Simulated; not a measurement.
Molecule: C2H9N2Si (charge 0, doublet). It need not be the lowest isomer of its formula. 
Coordinates optimised at B3LYP-D3(BJ)/def2-TZVP:
```xyz
14

C      0.6958    -0.0781    -1.7355
Si     0.0276     0.0051    -0.0138
C     -1.8271     0.2564    -0.1062
N      0.9491     1.2250     0.7766
N      0.2457    -1.4111     0.9537
H      0.0990    -0.4034    -2.5821
H      1.7389     0.1034    -1.9759
H     -2.3212    -0.5789    -0.6105
H     -2.2596     0.3485     0.8924
H     -2.0671     1.1645    -0.6632
H      0.8281     1.4041     1.7609
H      1.2535     2.0474     0.2815
H     -0.4100    -2.1740     0.8882
H      1.1774    -1.7501     1.1398
```
Charge 0, spin multiplicity 2.


Wanted: enthalpy of formation at 298 K (from the atomisation energy, B3LYP-D3(BJ)/def2-TZVP harmonic zero-point and thermal terms from the program, and the atoms' enthalpies of formation in the G2/97 table, which holds older values for B and Si; no spin-orbit terms, and no core term in the frozen-core levels), in kcal/mol. Valence correlation only, unless marked. Open shells are spin-unrestricted. No spin-orbit coupling. Non-relativistic. The coupled-cluster limit lacks core correlation, which all-electron functionals hold. CBS(X,Y): correlation extrapolated as X^-3; Hartree-Fock from the larger set.

```json
[
 {"level": "HF/6-31G*", "program": "unnamed code", "enthalpy of formation at 298 K (kcal/mol)": "339.9"}
]
```

Q: Predict the CCSD(T)/CBS(cc-pV(T+d)Z,cc-pV(Q+d)Z) result.

A: -19.6 kcal/mol
